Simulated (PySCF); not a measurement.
# Functional benchmark on one molecule

Molecule: `C=COCC`, C₄H₈O.

Numbering as in the mapped SMILES `[CH2:1]=[CH:2][O:3][CH2:4][CH3:5]` (H(Xn): hydrogen on atom n). Ha(C1) is cis to O3; Hb(C1) is trans to O3.

Geometry PBE0-D3(BJ)/def2-SVP throughout; GIAO in PySCF 2.14, gas phase, one conformer, non-relativistic; equivalent atoms averaged; basis pcSseg-2.

Reference values (estimated from measurements, as parent shift plus tabulated substituent increments; solution, not stated per compound (mostly CDCl3 or CCl4); Pretsch, Buehlmann, Badertscher, Structure Determination of Organic Compounds, 4th ed. (2009)): δ(C2) = 152.1 ppm, δ(C1) = 86.2 ppm. Computed shifts are taken against TMS, calculated as an isolated molecule at each level.

How do the functionals HF, LDA, PBE, BLYP, BP86, OPBE, KT2, KT3, B97-D, B3LYP, PBE0, mPW1PW91, WP04, B97-2, BHandHLYP, CAM-B3LYP, wB97X-D, LC-wPBE perform against the reference? Times are CPU seconds on shared hosts with different chips, so compare them loosely.

Answers


```csv
functional,kind,C2,C1,mean abs. error C,core-s
HF,Hartree–Fock,163.1,89.1,6.9,13
LDA,LDA,167.1,89.4,9.1,31
PBE,GGA,161.6,85.5,5.1,40
BLYP,GGA,162.3,84.7,5.9,39
BP86,GGA,161.3,85.4,5.0,37
OPBE,GGA,155.4,83.6,3.0,40
KT2,GGA,154.3,79.8,4.3,38
KT3,GGA,152.1,79.3,3.5,39
B97-D,GGA,157.2,82.8,4.2,38
B3LYP,global hybrid,164.3,87.5,6.8,29
PBE0,global hybrid,163.8,88.5,7.0,24
mPW1PW91,global hybrid,163.9,88.7,7.2,24
WP04,global hybrid,162.5,89.7,7.0,37
B97-2,global hybrid,160.5,86.4,4.3,37
BHandHLYP,global hybrid,165.4,89.7,8.4,37
CAM-B3LYP,range-separated hybrid,167.6,90.2,9.8,50
wB97X-D,range-separated hybrid,165.4,89.6,8.4,48
LC-wPBE,range-separated hybrid,170.1,93.6,12.7,62
```

For $^{13}$C the closest is OPBE (3.0 ppm) and the furthest LC-wPBE (12.7 ppm). One molecule is a small sample, and vibrational and solvent effects are absent from the calculation.
